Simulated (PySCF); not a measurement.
One of the candidates below gave these computed data.

- 13C NMR: chemical shifts (computed TMS as zero) by class: 228.2 (1 C), 149.2 (1 C), 128.9 (1 C), 105.6 (1 C), 84.2 (1 C) ppm [GIAO KT3/pcSseg-2]
- Dipole: 3.09 D [CAM-B3LYP/def2-SVPD]
- Rotational structure: rotational constants A, B, C: 25.230, 0.975, 0.939 GHz [PBE0-D3(BJ)/def2-SVP]
- Polarisability: 100.2 au [CAM-B3LYP/def2-SVPD]
- UV, first state: lowest singlet excitation: 2.06 eV (602 nm, f = 0.000) [TDDFT CAM-B3LYP/def2-SVPD]
- 1H NMR: chemical shifts (computed TMS as zero) by class: 11.35 (1 H), 6.76 (1 H), 6.07 (1 H), 4.81 (1 H) ppm [GIAO KT3/pcSseg-2]
- Triplet: lowest triplet excitation (Tamm–Dancoff): 1.61 eV [TDA CAM-B3LYP/def2-SVPD]

Electronic properties: PySCF, gas phase, density fitting. Levels stand in brackets. Geometry: PBE0-D3(BJ)/def2-SVP, one conformer, isolated molecule. NMR values are class means; diastereotopic atoms form classes of their own.

Question: Which candidate is it?
A. `C#CC(=S)C=C`
B. `C#CCC#C`
C. `C#C/C=C/C=S`

Answer: C. It is `C#C/C=C/C=S`. Numbering: `[CH:1]#[C:2]/[CH:3]=[CH:4]/[CH:5]=[S:6]`. Its formula, C5H4S, gives 4 degrees of unsaturation: 0 rings and 4 π bonds in the structure found. 5 carbons fall into 5 classes; from least to most shielded: thiocarbonyl carbon [C5] (228.2 ppm), alkene CH carbon [C4] (149.2 ppm), alkene CH carbon [C3] (128.9 ppm), terminal alkyne carbon [C1] (105.6 ppm), alkyne carbon [C2] (84.2 ppm). Hydrogen classes from least to most shielded: 1 H on a thiocarbonyl carbon, C5 (11.35 ppm), 1 H on an alkene CH carbon, C4 (6.76 ppm), 1 H on an alkene CH carbon, C3 (6.07 ppm), 1 H on a terminal alkyne carbon, C1 (4.81 ppm). S1 is mainly HOMO→LUMO (weight 0.94); the largest Löwdin shares of the orbital it empties are 0.77 on the thiocarbonyl sulfur and 0.15 on the thiocarbonyl carbon, of the orbital it fills 0.31 on the thiocarbonyl sulfur, 0.22 on the thiocarbonyl carbon, 0.17 on an alkene CH carbon and 0.09 on an alkene CH carbon. The optimised geometry has point group Cs and is an asymmetric top.

The others, at the same levels:
- `C#CC(=S)C=C` fails: its computed static isotropic polarisability is 87.4 au (against 100.2 au), rotational constant A is 3.619 GHz (against 25.230 GHz) and smallest rotational constant is 1.534 GHz (against 0.939 GHz).
- `C#CCC#C` fails: its computed lowest singlet excitation is 6.43 eV (193 nm, f = 0.000) (against 2.06 eV), lowest triplet excitation (Tamm–Dancoff) is 5.34 eV (against 1.61 eV) and static isotropic polarisability is 55.4 au (against 100.2 au).

Each candidate is one conformer, not necessarily the lowest. The conformers computed, where there is a choice (atom-mapped SMILES and torsion angles):
- `[CH:1]#[C:2]/[CH:3]=[CH:4]/[CH:5]=[S:6]`: C3–C4–C5–S6 180°
- `[CH:1]#[C:2][C:3](=[S:4])[CH:5]=[CH2:6]`: C2–C3–C5–C6 0°

Wall times: PBE0-D3(BJ)/def2-SVP geometry optimisation (2 runs, 10 atoms), 22 to 24 s each; KT3/pcSseg-2 NMR shielding (10 atoms), 45 s; TDDFT CAM-B3LYP/def2-SVPD (3 runs, 9 to 10 atoms), 59 to 87 s each. They ran on one thread of Arm Neoverse N1 (where recorded). The times give a sense of scale, and aren't a controlled comparison. Some hosts were shared with other jobs, which can slow a run.
